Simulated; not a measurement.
A nudged elastic band was laid between two geometries of AlClFH (4 atoms, charge 0, multiplicity 1).

Theory: RKS PBE-D4/def2-SVP.

| Property | Result |
| --- | --- |
| movable images | 7 |
| climbing image | yes |
| spring | 5.0 eV/Å² |
| optimiser | quadratic models (default) |
| start path | through a guess of the saddle point |
| force threshold | 0.03 eV/Å |
| iteration limit | 60 |
| end points | relaxed |

First end point:

```xyz
4
Properties=species:S:1:pos:R:3
Al 0.336 0.000 0.247
H 0.338 0.000 1.823
F 1.787 0.000 -0.584
Cl -1.429 0.000 -0.891
```

Last end point:

```xyz
4
Properties=species:S:1:pos:R:3
Al -0.883 0.000 0.634
H 1.731 0.000 1.183
F 1.489 0.000 0.272
Cl -1.305 0.000 -1.493
```

Q: Which bonds break or form, and what moves?

A: Bonds broken: Al1–H2, Al1–F3. Bonds formed: H2–F3. AlClFH becomes AlCl + FH.

Q: Give the energies along the band, and the barrier.

A: It converged. The highest image is number 5 of 0 to 8, 266.9 kJ/mol above the first end and 51.5 kJ/mol above the last; the last end lies 215.3 kJ/mol above the first. A vibrational analysis at the climbing image gives one clearly imaginary mode, 1080i cm⁻¹: a first-order saddle point. The orbitals stay closed-shell, which can raise the energy where a bond breaks towards radicals; this wasn't checked here.

```csv
image,path coordinate (Å),energy (kJ/mol),Al1–H2 (Å),Al1–F3 (Å),H2–F3 (Å)
0,0.00,0.0,1.58,1.67,2.81
1,0.31,14.6,1.58,1.66,2.57
2,0.62,60.1,1.58,1.66,2.26
3,0.93,135.2,1.59,1.69,1.93
4,1.24,221.5,1.63,1.77,1.59
5,1.54,266.9,1.73,1.90,1.25
6,1.85,236.3,1.97,2.12,1.01
7,2.15,218.0,2.33,2.35,0.95
8,2.45,215.3,2.67,2.40,0.94
```

Q: What is the geometry of the highest image?

A: 
```xyz
4
Properties=species:S:1:pos:R:3
Al -0.293 0.000 0.497
H 1.249 0.000 1.289
F 1.558 0.000 0.079
Cl -1.482 0.000 -1.269
```

Q: What are the harmonic wavenumbers there?

A: 1080i, 154, 295, 509, 579, 1609 cm⁻¹.

The band took 9 iterations and of the order of 30 core-seconds.

The run took 33 s on 1 thread of Intel(R) Xeon(R) 6975P-C (Granite Rapids), on a shared host, peak memory 0.12 GiB.
